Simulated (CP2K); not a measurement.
**doublet [C4H4]+: a first try and a second**

Aim: the energy of doublet [C4H4]+ at PDG.

The calculation is run with CP2K 2026.2.

2 further runs of the same task are left out: 1 that didn't finish, 1 set aside as unsound or not needed.

## Step 1: The structure to begin with

[C4H4]+: 8 atoms, total charge +1, spin state doublet. SMILES of the parent species: `C=C1C=C1`. Geometry: relaxed at GFN2-xTB. That shape belongs to the parent species and isn't relaxed for this state.

Bond lengths: C1–C2 1.309 Å, C2–C3 1.451 Å, C2–C4 1.450 Å, C3–C4 1.324 Å, C1–H5 1.077 Å, C1–H6 1.077 Å, C3–H7 1.063 Å, C4–H8 1.064 Å. Some angles: C1–C2–C3 152.7°, C1–C2–C4 153.0°, C3–C2–C4 54.3°, C2–C3–C4 62.8°, C2–C4–C3 62.9°, C2–C1–H5 121.5°, C2–C1–H6 121.5°, C2–C3–H7 148.3°, C4–C3–H7 148.9°, C2–C4–H8 148.4°.

## Step 2: The input as first written

Contents of calc.inp:

```
&GLOBAL
    PROJECT calc
    RUN_TYPE ENERGY
    PRINT_LEVEL MEDIUM
&END

&FORCE_EVAL
    METHOD QUICKSTEP
    &DFT
        CHARGE 1
        MULTIPLICITY 1
        &QS
            METHOD PDG
            EPS_DEFAULT 1.0E-10
            &SE
                &COULOMB
                    CUTOFF [angstrom] 50
                    RC_RANGE [angstrom] 0
                &END
                &EXCHANGE
                    CUTOFF [angstrom] 50
                    RC_RANGE [angstrom] 0
                &END
            &END
        &END
        # cluster boundary conditions
        &POISSON
            PERIODIC NONE
            POISSON_SOLVER ANALYTIC
        &END
        &SCF
            SCF_GUESS ATOMIC
            EPS_SCF 1.0E-06
            MAX_SCF 50
            &OT ON
                MINIMIZER DIIS
                PRECONDITIONER FULL_ALL
            &END
            &OUTER_SCF
                EPS_SCF 1.0E-06
                MAX_SCF 8
            &END
        &END
        &PRINT
            &MOMENTS
                PERIODIC F
                REFERENCE COM
                MAX_MOMENT 1
            &END
            &MO_CUBES
                NLUMO 3
                NHOMO -1
                WRITE_CUBE F
            &END
            &HIRSHFELD OFF
            &END
        &END
    &END
    &SUBSYS
        &CELL
            ABC [angstrom] 14.1 14.5 10.4
            PERIODIC NONE
        &END
        &COORD
            C      6.052935     8.495810     5.050450
            C      6.787735     7.422500     5.198130
            C      8.060805     6.742230     5.342470
            C      6.970265     5.992140     5.347340
            H      4.979605     8.439080     4.989330
            H      6.495485     9.475060     4.985190
            H      9.120395     6.807920     5.401720
            H      6.533065     5.024940     5.414810
        &END
    &END
&END
```

Command:

```sh
$ OMP_NUM_THREADS=1 cp2k.psmp -i calc.inp > calc.out 2>&1
```

Log:

```text
CP2K| version string:                                       CP2K version 2026.2
 CP2K| Input file name                                                  calc.inp

 GLOBAL| Basis set file name                                           BASIS_SET
 GLOBAL| Potential file name                                           POTENTIAL
 GLOBAL| Coordinate file name                                      __STD_INPUT__
 GLOBAL| Method name                                                        CP2K
 GLOBAL| Project name                                                       calc
 GLOBAL| Run type                                                         ENERGY
 GLOBAL| FFT library                                                       FFTW3
 GLOBAL| Diagonalization library                                       ScaLAPACK
 GLOBAL| Global print level                                               MEDIUM
 GLOBAL| Total number of message passing processes                             1
 GLOBAL| Number of threads for this process                                    1
 GLOBAL| CPU model name                          Intel(R) Xeon(R) Platinum 8488C

 CELL| Volume [angstrom^3]:                                          2126.280000
 CELL| Vector a [angstrom]:      14.100     0.000     0.000   |a| =    14.100000
 CELL| Vector b [angstrom]:       0.000    14.500     0.000   |b| =    14.500000
 CELL| Vector c [angstrom]:       0.000     0.000    10.400   |c| =    10.400000
 CELL| Angle (b,c), alpha [degree]:                                    90.000000
 CELL| Angle (a,c), beta  [degree]:                                    90.000000
 CELL| Angle (a,b), gamma [degree]:                                    90.000000
 CELL| Numerically orthorhombic:                                             YES
 CELL| Periodicity                                                          NONE

 GENERATE|  Preliminary Number of Bonds generated:                             0
 GENERATE|  Achieved consistency in connectivity generation.

                                   2008 - 2015

 SEMIEMPIRICAL|                             Coulomb Integral cutoff/taper values
 SEMIEMPIRICAL| Cutoff [a.u.]                                             94.486
 SEMIEMPIRICAL| Taper  [a.u.]                                             94.486
 SEMIEMPIRICAL| Range  [a.u.]                                              0.000

 SEMIEMPIRICAL|                            Exchange Integral cutoff/taper values
 SEMIEMPIRICAL| Cutoff [a.u.]                                             94.486
 SEMIEMPIRICAL| Taper  [a.u.]                                             94.486
 SEMIEMPIRICAL| Range  [a.u.]                                              0.000

 *******************************************************************************
 *   ___                                                                       *
 *  /   \                                                                      *
 * [ABORT]                                                                     *
 *  \___/            Use the LSD option for an odd number of electrons         *
 *    |                                                                        *
 *  O/|                                                                        *
 * /| |                                                                        *
 * / \                                                   qs_environment.F:2033 *
 *******************************************************************************

 ===== Routine Calling Stack =====

            2 qs_init_subsys
            1 CP2K
```

It took 1.1 s on 1 thread of Intel Xeon Platinum 8488C (Sapphire Rapids), shared host; peak memory 0.17 GiB.

## Step 3: Diagnosis

The input was rejected.

The telling line is `\___/            Use the LSD option for an odd number of electrons`. What is wrong: the electron count doesn't fit the spin or reference typed: an even count needs an odd multiplicity, an odd count an even one. 

## Step 4: Try two

Contents of mol.inp:

```
&GLOBAL
    PROJECT_NAME mol
    RUN_TYPE ENERGY
    PRINT_LEVEL MEDIUM
&END GLOBAL

&FORCE_EVAL
    METHOD QUICKSTEP
    &DFT
        CHARGE 1
        MULTIPLICITY 2
        UKS T
        &QS
            METHOD PDG
            EPS_DEFAULT 1.0E-10
            &SE
                &COULOMB
                    CUTOFF [angstrom] 50
                    RC_RANGE [angstrom] 0
                &END COULOMB
                &EXCHANGE
                    CUTOFF [angstrom] 50
                    RC_RANGE [angstrom] 0
                &END EXCHANGE
            &END SE
        &END QS
        &POISSON
            PERIODIC NONE
            POISSON_SOLVER ANALYTIC
        &END POISSON
        &SCF
            SCF_GUESS ATOMIC
            EPS_SCF 1.0E-06
            MAX_SCF 80
            ADDED_MOS 2
            &DIAGONALIZATION
                ALGORITHM STANDARD
            &END DIAGONALIZATION
            &MIXING
                METHOD DIRECT_P_MIXING
                ALPHA 0.4
            &END MIXING
        &END SCF
        &PRINT
            &MOMENTS
                PERIODIC F
                REFERENCE COM
                MAX_MOMENT 1
            &END MOMENTS
            &MO ON
                ENERGIES T
                OCCUPATION_NUMBERS T
                NDIGITS 6
                &EACH
                    QS_SCF 0
                &END EACH
                ADD_LAST NUMERIC
            &END MO
            &HIRSHFELD OFF
            &END HIRSHFELD
        &END PRINT
    &END DFT
    &SUBSYS
        &CELL
            ABC [angstrom] 14.1 14.5 10.4
            PERIODIC NONE
        &END CELL
        &COORD
            C      6.052935     8.495810     5.050450
            C      6.787735     7.422500     5.198130
            C      8.060805     6.742230     5.342470
            C      6.970265     5.992140     5.347340
            H      4.979605     8.439080     4.989330
            H      6.495485     9.475060     4.985190
            H      9.120395     6.807920     5.401720
            H      6.533065     5.024940     5.414810
        &END COORD
    &END SUBSYS
&END FORCE_EVAL
```

Command:

```sh
$ OMP_NUM_THREADS=1 cp2k.psmp mol.inp > mol.out
```

Log:

```text
CP2K| version string:                                       CP2K version 2026.2
[...]
 GLOBAL| Method name                                                        CP2K
[...]
 GLOBAL| Run type                                                         ENERGY
[...]
                             - Atoms:                                          8
[...]
                             - Spherical basis functions:                     20
[...]
 Number of electrons:                                                         10
[...]
     1 P_Mix/Diag. 0.40E+00    0.0     0.44889862       -13.2213246783 -1.32E+01
[...]
    17 DIIS/Diag.  0.19E-06    0.0     0.00000068       -19.5639670326 -3.17E-11
  *** SCF run converged in    17 steps ***
  Core-core repulsion energy [eV]:                           1091.96825186673777
  Core Hamiltonian energy [eV]:                              -783.88146183190690
  Two-electron integral energy [eV]:                        -1680.89881343021170
  Electronic energy [eV]:                                   -1624.33086854701287
  Total energy [eV]:                                         -532.36261668027487
  Atomic reference energy [eV]:                               544.87462226564264
  Heat of formation [kcal/mol]:                               288.53372613483356
[...]
 SE_DIPOLE| Moment [Debye]         -0.15863909       0.22331780      -0.03392102
 SE_DIPOLE| Derivative [a.u.]       0.00000000       0.00000000       0.00000000
 ENERGY| Total FORCE_EVAL ( QS ) energy [hartree]            -19.563967032570002
[...]
```

It took 1.2 s on 1 thread of Intel Xeon Platinum 8488C (Sapphire Rapids), shared host; peak memory 0.19 GiB.

## Step 5: What came out

Level: PDG.

```
                                                  quantity           value
                                              total energy    -19.56397 Eh
HOMO energy (Hartree–Fock orbitals) (highest over α and β)       -16.37 eV
 LUMO energy (Hartree–Fock orbitals) (lowest over α and β)        -8.56 eV
                                         heat of formation  288.5 kcal/mol
```
